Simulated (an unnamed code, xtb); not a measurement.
Breaking the S1–S2 bond in S2 (multiplicity 3 held). Energies count from the point at 1.904 Å.


Restricted levels (R-, RO-) in cc, def2 and unpolarised 6-31G sets keep to the state of the molecule at rest. Unrestricted levels (U-) break spin symmetry where that is lower. Active spaces are followed from rest. Levels need not reach the same state.

Cores are frozen in the correlated methods.

Codes used: the unnamed code with Gaussian orbitals; xtb for the GFN methods. Values without a source in brackets are computed. The GFN methods have no spin term and hold the electronic entropy of 300 K.

Energies in kcal/mol.

```json
[
 {"R (Å)": "1.523", "GFN2-xTB": "113.1", "RO-B3LYP/cc-pV(T+d)Z": "99.5", "RO-wB97X-V/cc-pV(T+d)Z": "95.1", "U-CCSD/cc-pV(T+d)Z": "100.6", "U-CCSD(T)/cc-pV(T+d)Z": "103.0", "FIC-MRCISD+Q on CASSCF(12,8)/cc-pV(T+d)Z": "103.6"},
 {"R (Å)": "1.713", "GFN2-xTB": "17.6", "RO-B3LYP/cc-pV(T+d)Z": "17.3", "RO-wB97X-V/cc-pV(T+d)Z": "14.1", "U-CCSD/cc-pV(T+d)Z": "16.7", "U-CCSD(T)/cc-pV(T+d)Z": "18.1", "FIC-MRCISD+Q on CASSCF(12,8)/cc-pV(T+d)Z": "18.6"},
 {"R (Å)": "1.904", "GFN2-xTB": "0.0", "RO-B3LYP/cc-pV(T+d)Z": "0.0", "RO-wB97X-V/cc-pV(T+d)Z": "0.0", "U-CCSD/cc-pV(T+d)Z": "0.0", "U-CCSD(T)/cc-pV(T+d)Z": "0.0", "FIC-MRCISD+Q on CASSCF(12,8)/cc-pV(T+d)Z": "0.0"},
 {"R (Å)": "2.094", "GFN2-xTB": "9.4", "RO-B3LYP/cc-pV(T+d)Z": "9.4", "RO-wB97X-V/cc-pV(T+d)Z": "14.1", "U-CCSD/cc-pV(T+d)Z": "11.7", "U-CCSD(T)/cc-pV(T+d)Z": "10.0", "FIC-MRCISD+Q on CASSCF(12,8)/cc-pV(T+d)Z": "8.5"},
 {"R (Å)": "2.284", "GFN2-xTB": "27.5", "RO-B3LYP/cc-pV(T+d)Z": "28.6", "RO-wB97X-V/cc-pV(T+d)Z": "38.7", "U-CCSD/cc-pV(T+d)Z": "32.7", "U-CCSD(T)/cc-pV(T+d)Z": "30.4", "FIC-MRCISD+Q on CASSCF(12,8)/cc-pV(T+d)Z": "26.3"},
 {"R (Å)": "2.570", "GFN2-xTB": "56.0", "RO-B3LYP/cc-pV(T+d)Z": "60.7", "RO-wB97X-V/cc-pV(T+d)Z": "79.3", "U-CCSD/cc-pV(T+d)Z": "64.2", "U-CCSD(T)/cc-pV(T+d)Z": "62.5", "FIC-MRCISD+Q on CASSCF(12,8)/cc-pV(T+d)Z": "54.7"},
 {"R (Å)": "2.856", "GFN2-xTB": "79.1", "RO-B3LYP/cc-pV(T+d)Z": "89.0", "RO-wB97X-V/cc-pV(T+d)Z": "115.9", "U-CCSD/cc-pV(T+d)Z": "85.7", "U-CCSD(T)/cc-pV(T+d)Z": "87.2", "FIC-MRCISD+Q on CASSCF(12,8)/cc-pV(T+d)Z": "76.3"},
 {"R (Å)": "3.331", "GFN2-xTB": "102.5", "RO-B3LYP/cc-pV(T+d)Z": "123.4", "RO-wB97X-V/cc-pV(T+d)Z": "162.8", "U-CCSD/cc-pV(T+d)Z": "96.9", "U-CCSD(T)/cc-pV(T+d)Z": "101.4", "FIC-MRCISD+Q on CASSCF(12,8)/cc-pV(T+d)Z": "91.3"},
 {"R (Å)": "3.807", "GFN2-xTB": "110.7", "RO-B3LYP/cc-pV(T+d)Z": "144.3", "RO-wB97X-V/cc-pV(T+d)Z": "194.5", "U-CCSD/cc-pV(T+d)Z": "98.9", "U-CCSD(T)/cc-pV(T+d)Z": "103.6", "FIC-MRCISD+Q on CASSCF(12,8)/cc-pV(T+d)Z": "93.4"},
 {"R (Å)": "4.378", "GFN2-xTB": "112.9", "RO-B3LYP/cc-pV(T+d)Z": "158.3", "RO-wB97X-V/cc-pV(T+d)Z": "219.2", "U-CCSD/cc-pV(T+d)Z": "99.2", "U-CCSD(T)/cc-pV(T+d)Z": "103.9", "FIC-MRCISD+Q on CASSCF(12,8)/cc-pV(T+d)Z": "93.8"},
 {"R (Å)": "5.140", "GFN2-xTB": "113.2", "RO-B3LYP/cc-pV(T+d)Z": "167.1", "RO-wB97X-V/cc-pV(T+d)Z": "238.9", "U-CCSD/cc-pV(T+d)Z": "99.5", "U-CCSD(T)/cc-pV(T+d)Z": "104.2", "FIC-MRCISD+Q on CASSCF(12,8)/cc-pV(T+d)Z": "93.9"},
 {"R (Å)": "6.092", "GFN2-xTB": "113.3", "RO-B3LYP/cc-pV(T+d)Z": "171.7", "RO-wB97X-V/cc-pV(T+d)Z": "252.7", "U-CCSD/cc-pV(T+d)Z": "99.6", "U-CCSD(T)/cc-pV(T+d)Z": "104.3", "FIC-MRCISD+Q on CASSCF(12,8)/cc-pV(T+d)Z": "94.0"},
 {"R (Å)": "7.615", "GFN2-xTB": "113.3", "RO-B3LYP/cc-pV(T+d)Z": "174.6", "RO-wB97X-V/cc-pV(T+d)Z": "264.8", "U-CCSD/cc-pV(T+d)Z": "99.6", "U-CCSD(T)/cc-pV(T+d)Z": "104.4", "FIC-MRCISD+Q on CASSCF(12,8)/cc-pV(T+d)Z": "94.1"}
]
```

Doubts at one or more of the structures used: a restricted determinant that unrestricted orbitals would lower (RO-B3LYP/cc-pV(T+d)Z, RO-wB97X-V/cc-pV(T+d)Z); T1 above 0.05 (U-CCSD/cc-pV(T+d)Z, U-CCSD(T)/cc-pV(T+d)Z); a spin-contaminated determinant (U-CCSD/cc-pV(T+d)Z, U-CCSD(T)/cc-pV(T+d)Z); the program's own flag: large difference (U-CCSD/cc-pV(T+d)Z, U-CCSD(T)/cc-pV(T+d)Z).
